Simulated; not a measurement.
# BCl (SMILES [B]Cl): levels of theory compared

We compute a comparison of 6 runs (HSE06/STO-3G, UB3LYP/STO-3G, UPBE/STO-3G, UPBE0/STO-3G, UMP2/STO-3G, CCSD/STO-3G) of BCl. 

The calculation is run with an electronic-structure code.

41 further runs of the same task are left out: 1 that didn't finish, 40 set aside as unsound or not needed.

### 1 The system as given

BCl: 2 atoms, total charge 0, spin state singlet. As SMILES, `[B]Cl`. The Cl2–B1 distance was set to 3.157 Å, away from the relaxed value.

### 2 A single-point energy at HSE06/STO-3G (run 1)

input.yaml reads:

```yaml
basis:
  gaussian: {orbitals: STO-3G}
crystal:
  periodic: [false, false, false]
  atoms:
    - {symbol: B, position_ang: [0.000000, 0.000000, -1.578570]}
    - {symbol: Cl, position_ang: [0.000000, 0.000000, 1.578530]}
hamiltonian: {xc: {name: HSE06}}
accuracy: high
```

Started as:

```sh
dft run input.yaml --threads 1 --pin off --max-ram 2610MiB --events-out events.jsonl --progress --plain --runs-dir runs
```

Output:

```text
Warning: RAYON_NUM_THREADS=1 ignored (pool sized by the plan → 1); use --threads N
Functional definition: HSE06
  name "HSE06"
  parameter a = 0.25
  parameter omega = 0.11/bohr
  exchange = pbe_x - a*pbe_x_sr(omega) + a*exact_x_sr(omega)
  correlation = pbe_c
208 factors; integrals over basis functions are off by at most 2.0e-8 eV
54 factors; integrals over basis functions are off by at most 2.3e-9 eV
mean field evaluation 1: about -13038.2839 eV, gradient 6.7e0 eV
mean field evaluation 2: about -12770.1422 eV, gradient 5.5e1 eV
mean field evaluation 4: about -13038.8241 eV, gradient 8.6e0 eV
mean field evaluation 8: about -13041.2485 eV, gradient 4.7e0 eV
mean field evaluation 16: about -13041.4575 eV, gradient 1.8e-3 eV
mean field -13041.45750485 eV, -479.2647234858 hartree, gradient 6.5e-9 eV, S^2 0.000000; 0 other end points of the search recorded, 0 dependent functions left out
reference -13041.45750637 eV, -479.2647235416 hartree; 11, 11 occupied and 3, 3 virtual orbitals, 208 factors
Total energy: -13041.45750637 eV, -479.2647235416 hartree
```

Run time: 0.6 s. Hardware: 1 thread of Intel Xeon Platinum 8375C at 2.90GHz (Ice Lake), shared host.

### 3 A single-point energy at UB3LYP/STO-3G (run 2)

molecule.yaml reads:

```yaml
crystal:
  periodic: [false, false, false]
  atoms:
    - {symbol: B, position_ang: [0.000000, 0.000000, -1.578570]}
    - {symbol: Cl, position_ang: [0.000000, 0.000000, 1.578530]}
basis:
  gaussian:
    orbitals: STO-3G
magnetization:
  spin_polarized: true
hamiltonian:
  xc: {name: B3LYP}
accuracy: high
```

Started as:

```sh
dft run molecule.yaml --threads 1 --pin off --max-ram 2610MiB --events-out events.jsonl --progress --plain --runs-dir runs
```

Output:

```text
Warning: RAYON_NUM_THREADS=1 ignored (pool sized by the plan → 1); use --threads N
Functional definition: B3LYP
  name "B3LYP"
  parameter a0 = 0.2
  parameter ax = 0.72
  parameter ac = 0.81
  exchange = (1 - a0 - ax)*slater_x + ax*b88_x + a0*exact_x
  correlation = (1 - ac)*vwn_rpa_c + ac*lyp_c
208 factors; integrals over basis functions are off by at most 2.0e-8 eV
mean field evaluation 1: about -13043.1151 eV, gradient 4.9e0 eV
mean field evaluation 2: about -12775.3917 eV, gradient 4.0e1 eV
mean field evaluation 4: about -13043.7719 eV, gradient 6.5e0 eV
mean field evaluation 8: about -13046.5264 eV, gradient 2.7e-1 eV
mean field evaluation 16: about -13046.5193 eV, gradient 8.4e-6 eV
mean field evaluation 32: about -13046.6732 eV, gradient 9.2e-8 eV
mean field evaluation 64: about -13046.6452 eV, gradient 3.4e-1 eV
mean field -13046.67319321 eV, -479.4563964977 hartree, gradient 2.0e-8 eV, S^2 0.408396; 8 other end points of the search recorded, 0 dependent functions left out
reference -13046.67321741 eV, -479.4563973869 hartree; 11, 11 occupied and 3, 3 virtual orbitals, 208 factors
Total energy: -13046.67321741 eV, -479.4563973869 hartree
```

Wall time 2.2 s (1 thread of Intel Xeon Platinum 8375C at 2.90GHz (Ice Lake), shared host); peak memory 0.12 GiB.

Runs 3 to 4 aren't shown in full; the table further down has their settings and results.

### 4 The energy at UMP2/STO-3G (run 5)

input.yaml reads:

```yaml
crystal:
  periodic: [false, false, false]
  atoms:
    - symbol: B
      position_ang: [0.000000, 0.000000, -1.578570]
    - symbol: Cl
      position_ang: [0.000000, 0.000000, 1.578530]
basis:
  gaussian:
    orbitals: STO-3G
total_charge: 0
magnetization:
  spin_polarized: true
correlation:
  method: mp2
  frozen_orbitals: {B: 1, Cl: 5}
accuracy: high
```

Started as:

```sh
dft run input.yaml --threads 1 --pin off --max-ram 2610MiB --events-out events.jsonl --progress --plain --runs-dir runs
```

Output:

```text
Warning: RAYON_NUM_THREADS=1 ignored (pool sized by the plan → 1); use --threads N
Functional definition: HF
  name "HF"
  exchange = exact_x
  correlation = 0
208 factors; integrals over basis functions are off by at most 2.0e-8 eV
mean field evaluation 1: about -13023.4173 eV, gradient 3.8e0 eV
mean field evaluation 2: about -13023.4266 eV, gradient 3.8e0 eV
mean field evaluation 4: about -13024.8861 eV, gradient 6.1e-1 eV
mean field evaluation 8: about -13024.9059 eV, gradient 1.8e-2 eV
mean field evaluation 16: about -13024.8954 eV, gradient 3.4e-1 eV
mean field evaluation 32: about -13026.1466 eV, gradient 5.8e-2 eV
mean field evaluation 64: about -13023.4869 eV, gradient 1.2e1 eV
mean field evaluation 96: about -13025.8588 eV, gradient 8.3e-3 eV
mean field evaluation 128: about -13025.8115 eV, gradient 1.6e0 eV
mean field evaluation 160: about -13024.2549 eV, gradient 7.1e0 eV
mean field evaluation 192: about -13023.4173 eV, gradient 3.8e0 eV
mean field -13026.14192993 eV, -478.7018864887 hartree, gradient 1.6e-8 eV, S^2 0.861959; 20 other end points of the search recorded, 0 dependent functions left out
6 core orbitals not correlated: weight in the atoms' cores, before any rotation towards them, 1.000 or more for the frozen orbitals, at most 0.000 for the correlated occupied ones
reference -13026.14192993 eV, -478.7018864887 hartree; 5, 5 occupied and 3, 3 virtual orbitals, 208 factors
second order -0.53863354 eV of doubles, -0.00000000 eV of singles
Total energy: -13026.68056346 eV, -478.7216809061 hartree
```

Wall time 0.38 s (1 thread of Intel Xeon Platinum 8375C at 2.90GHz (Ice Lake), shared host).

### 5 The energy at CCSD/STO-3G (run 6)

job.yaml reads:

```yaml
crystal:
  periodic: [false, false, false]
  atoms:
    - {symbol: B, position_ang: [0.000000, 0.000000, -1.578570]}
    - {symbol: Cl, position_ang: [0.000000, 0.000000, 1.578530]}
basis:
  gaussian:
    orbitals: STO-3G
magnetization:
  spin_polarized: false
  initial_magnetization: 0
correlation:
  method: ccsd
  frozen_orbitals: {B: 1, Cl: 5}
accuracy: high
scf:
  omitted_lower_state_checks: [cluster_reference, increment]
```

Started as:

```sh
dft run job.yaml --threads 1 --pin off --max-ram 2610MiB --events-out events.jsonl --progress --plain --runs-dir runs
```

Output:

```text
Warning: RAYON_NUM_THREADS=1 ignored (pool sized by the plan → 1); use --threads N
[... 4 set-up lines as earlier in the session ...]
these checks for a lower state are left out or cut short: cluster_reference, increment
208 factors; integrals over basis functions are off by at most 2.0e-8 eV
mean field evaluation 1: about -13023.4173 eV, gradient 5.4e0 eV
mean field evaluation 2: about -13023.4266 eV, gradient 5.4e0 eV
mean field evaluation 4: about -13024.8860 eV, gradient 8.7e-1 eV
mean field evaluation 8: about -13024.9059 eV, gradient 2.6e-2 eV
mean field -13024.90591164 eV, -478.6564636543 hartree, gradient 2.2e-8 eV, S^2 0.000000; 0 other end points of the search recorded, 0 dependent functions left out; unrestricted orbitals would lower it
6 core orbitals not correlated: weight in the atoms' cores, before any rotation towards them, 1.000 or more for the frozen orbitals, at most 0.000 for the correlated occupied ones
reference -13024.90591164 eV, -478.6564636543 hartree; 5, 5 occupied and 3, 3 virtual orbitals, 208 factors
second order -1.44450856 eV of doubles, -0.00000000 eV of singles
cycle   1  -1.62354385 eV  change   -4.3e-1 eV  update   1.5e-1
cycle   2  -2.01507580 eV  change   -3.9e-1 eV  update   9.5e-2
cycle   3  -2.17952269 eV  change   -1.6e-1 eV  update   7.6e-2
cycle   4  -2.33164304 eV  change   -1.5e-1 eV  update   5.6e-2
cycle   5  -2.43914927 eV  change   -1.1e-1 eV  update   4.5e-2
cycle   6  -2.65555291 eV  change   -2.2e-1 eV  update   3.5e-2
cycle   7  -2.65483842 eV  change    7.1e-4 eV  update   1.4e-2
cycle   8  -2.65013947 eV  change    4.7e-3 eV  update   1.0e-2
cycle   9  -2.65148991 eV  change   -1.4e-3 eV  update   6.6e-3
cycle  10  -2.65644798 eV  change   -5.0e-3 eV  update   4.7e-3
cycle  11  -2.65604898 eV  change    4.0e-4 eV  update   2.5e-3
cycle  12  -2.65579414 eV  change    2.5e-4 eV  update   1.6e-3
cycle  13  -2.65560470 eV  change    1.9e-4 eV  update   6.9e-4
cycle  14  -2.65569697 eV  change   -9.2e-5 eV  update   3.9e-5
cycle  15  -2.65575495 eV  change   -5.8e-5 eV  update   1.2e-5
cycle  16  -2.65576504 eV  change   -1.0e-5 eV  update   4.2e-6
cycle  17  -2.65576983 eV  change   -4.8e-6 eV  update   1.3e-6
cycle  18  -2.65577089 eV  change   -1.1e-6 eV  update   3.9e-7
cycle  19  -2.65577082 eV  change    7.4e-8 eV  update   7.9e-8
cycle  20  -2.65576885 eV  change    2.0e-6 eV  update   5.5e-7
cycle  21  -2.65576768 eV  change    1.2e-6 eV  update   3.6e-7
cycle  22  -2.65576752 eV  change    1.6e-7 eV  update   5.5e-8
cycle  23  -2.65576752 eV  change    6.0e-9 eV  update   1.7e-8
cycle  24  -2.65576751 eV  change    6.7e-9 eV  update   8.0e-9
cycle  25  -2.65576750 eV  change    7.9e-9 eV  update   4.6e-9
cycle  26  -2.65576750 eV  change   -2.1e-9 eV  update   1.3e-9
cycle  27  -2.65576750 eV  change   7.5e-11 eV  update  4.6e-10
WARN: these amplitudes may be one of several solutions (largest doubles amplitude 0.50, level shift 2.21 eV)
Total energy: -13027.56167914 eV, -478.7540613099 hartree
Checks for a lower state left out: cluster_reference, increment
```

Wall time 0.14 s (1 thread of Intel Xeon Platinum 8375C at 2.90GHz (Ice Lake), shared host).

### 6 Overview of the runs

```
run          level  frozen core orbitals  energy (Eh)  wall time
  1   HSE06/STO-3G                     –  -479.264724      0.6 s
  2  UB3LYP/STO-3G                     –  -479.456397      2.2 s
  3    UPBE/STO-3G                     –  -479.216044      2.8 s
  4   UPBE0/STO-3G                     –  -479.280269      1.6 s
  5    UMP2/STO-3G                     6  -478.721681     0.38 s
  6    CCSD/STO-3G                     6  -478.754061     0.14 s
```

### 7 Summary of results

```
                                          quantity          value
                               run 6: total energy  -478.75406 Eh
run 6: correlation energy (6 core orbitals frozen)      -97.6 mEh
                              run 6: T1 diagnostic          0.093
```

In words: Totals of different functionals can't be ranked against each other. In run 6 the T1 diagnostic is large, so a single reference may not serve. In run 6 the log says that unrestricted orbitals would lower the reference, so the values rest on an unstable closed-shell determinant (other closed-shell runs at this shape may share the fault). In runs 1, 2, 3, 4, 5, 6 the basis is minimal, so the values are rough. Spin contamination of the reference: run 5 ⟨S²⟩ = 0.86, run 4 ⟨S²⟩ = 0.43, run 2 ⟨S²⟩ = 0.41, run 3 ⟨S²⟩ = 0.12. Where it is this large, the reference is a mixture of spin states, and values that rest on it are in doubt. All runs together took 7.7 s, the longest 2.8 s.
